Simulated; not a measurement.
Input for the program: R-PBE/def2-TZVPPD on NH3 (SMILES N) with ghost functions, monomers drawn apart or pushed together. Files ending in .json are basis or fitting sets from the Basis Set Exchange.

Input:
```yaml
crystal:
  periodic: [false, false, false]
  atoms:
    - {symbol: N, position_ang: [-0.05692453, 0.16448424, 0.15110072]}
    - {symbol: H, position_ang: [-0.80001703, -0.01164983, -0.51524116]}
    - {symbol: H, position_ang: [0.81461238, 0.16826625, -0.36619049]}
    - {symbol: H, position_ang: [-0.02845037, -0.62286542, 0.79312355]}
basis:
  gaussian:
    orbitals: def2-TZVPPD.json
    ghost_atoms:
      - {symbol: C, position_ang: [-0.33342571, 0.16604377, 3.14141562]}
      - {symbol: O, position_ang: [-0.17580618, -0.98255920, 2.81844536]}
      - {symbol: H, position_ang: [-0.46293657, 0.45107608, 4.20317822]}
      - {symbol: H, position_ang: [-0.35429979, 0.97536922, 2.39137594]}
hamiltonian:
  xc: {name: PBE}
scf: {lower_state_search: off}
```

The head of its log:

```
WARN dft: RAYON_NUM_THREADS=1 ignored (pool sized by the plan → 1); use --threads N
Functional definition: PBE
these checks for a lower state are left out or cut short: stability, starts, cluster_reference, orbital_swaps, neighbouring_geometries, increment
integrals: 0.07 GiB planned
798 factors; their error is unknown
mean field: 0.68 GiB planned
mean field evaluation 1: about -1529.6201 eV, gradient 6.6e1 eV
mean field evaluation 2: about -1500.3486 eV, gradient 1.2e2 eV
```

**Question.** Predict the final total energy.

**Answer.** -56.5128 hartree.
